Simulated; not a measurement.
We consider chalcopyrite CdSnP2, described by PBE (plane waves, PAW).

Input:

Input:
```yaml
crystal:
  lattice:
    - [-3.0287218256, 3.0287218256, 5.9378219899]
    - [3.0287218256, -3.0287218256, 5.9378219899]
    - [3.0287218256, 3.0287218256, -5.9378219899]
  atoms:
    - { symbol: Cd, position: [0.0, 0.0, 0.0] }
    - { symbol: Cd, position: [0.75, 0.25, 0.5] }
    - { symbol: Sn, position: [0.5, 0.5, 0.0] }
    - { symbol: Sn, position: [0.25, 0.75, 0.5] }
    - { symbol: P, position: [0.875, 0.8688464855, 0.4938464855] }
    - { symbol: P, position: [0.1311535145, 0.625, 0.0061535145] }
    - { symbol: P, position: [0.375, 0.3811535145, 0.5061535145] }
    - { symbol: P, position: [0.6188464855, 0.125, 0.9938464855] }
basis:
  ecutwfc: 520
  ecutrho_ratio: 4
  xc_grid: 2
kpoints:
  mp_grid: { grid: [8, 8, 8] }
hamiltonian:
  xc: pbe
  dispersion: none
  pseudopotentials: { kind: paw }
scf:
  occupations: { method: fermi_dirac, width: 0.01 }
output:
  forces: true
  stress: true
  eigenvalues: true
relax:
  f_tol: 0.004
  escape_saddle: false
  max_steps: 80
  cell: { stress_tol: 0.02, fix: [volume] }
```

Excerpt of the program's output:

```
Relaxation: its limit of steps is 80 (relax.max_steps)
Crystal: 8 atoms, lattice volume = 217.874 Å³
Basis set: ecut = 520 eV, 5863 PW (Γ), exchange–correlation on 120×120×120 points (8 copies of the dense FFT grid, shifted against one another)
Bands: 53, of which v1, the nominal top of the filled ones, is band 44 counted from 1 (43 counted from 0)
Symmetry: 8 space group operations
Space group: I-42d (ITA 122), of the structure as read, at distance tolerance 6.0e-5 Å
k-points: 59 of 512 (time reversal used)
Functional: x = pbe(κ = 0.804, μ = 0.2195149727645171), c = pbe(β = 0.06672455060314922)
SCF iter   1: F=—  HF=-31580.979512 eV  |F-HF|=—  |Δ(HF+E_count)|=         —  Δρ=9.75e-4  dr2=3.85e-3
SCF iter   2: F=—  HF=-31580.980892 eV  |F-HF|=—  |Δ(HF+E_count)|=   1.38e-3  Δρ=4.66e-4  dr2=3.77e-4
  ...
SCF 1 converged in 7 iterations: F = -31580.981158 eV  dr2 = 1.81e-8
Crystal: 8 atoms, lattice volume = 217.874 Å³
Initial density: handed on by an earlier stage of this run
SCF 2 converged in 5 iterations: F = -31580.981813 eV  dr2 = 2.67e-8
Crystal: 8 atoms, lattice volume = 217.874 Å³
SCF 3 converged in 4 iterations: F = -31580.981964 eV  dr2 = 3.00e-8
Crystal: 8 atoms, lattice volume = 217.874 Å³
SCF iter   4: F=—  HF=-31580.981965 eV  |F-HF|=—  |Δ(HF+E_count)|=   1.67e-9  Δρ=1.34e-7  dr2=5.00e-11
SCF iter   5: F=-31580.981965 eV  HF=-31580.981965 eV  |F-HF|=7.28e-12  |Δ(HF+E_count)|=  5.82e-11  Δρ=4.36e-8  dr2=4.90e-12
SCF 4 converged in 5 iterations: F = -31580.981965 eV  dr2 = 4.90e-12
SCF converged after 5 iterations
Free energy (F): -31580.981965 eV
Internal energy: -31580.981957 eV  (E = F + TS)
E sigma→0 (E₀):  -31580.981961 eV
Fermi energy:    6.758727 eV
--- Forces (eV/Å), atoms counted from 1 ---
  atom   1  Cd     0.00000000     0.00000000    -0.00000000
  atom   2  Cd     0.00000000    -0.00000000    -0.00000000
  atom   3  Sn     0.00000000    -0.00000000     0.00000000
  atom   4  Sn     0.00000000     0.00000000     0.00000000
  atom   5  P     -0.00009918    -0.00000000     0.00000000
  atom   6  P      0.00000000     0.00009918     0.00000000
  atom   7  P      0.00009918     0.00000000     0.00000000
  atom   8  P     -0.00000000    -0.00009918     0.00000000
--- Stress (GPa, compression-positive) ---
       -2.039316       0.000000       0.000000
        0.000000      -2.039316       0.000000
        0.000000       0.000000      -2.042777
  P = ⅓ Tr σ = -2.0405 GPa (-20.405 kbar)
```

The cell is one volume of an energy–volume scan, off the minimum.

Note: the relaxation could not lower the start's symmetry, so the cell can be a saddle point above a distorted one.

It cost very roughly 3 core-minutes of CPU time.

The program is an electronic-structure code.
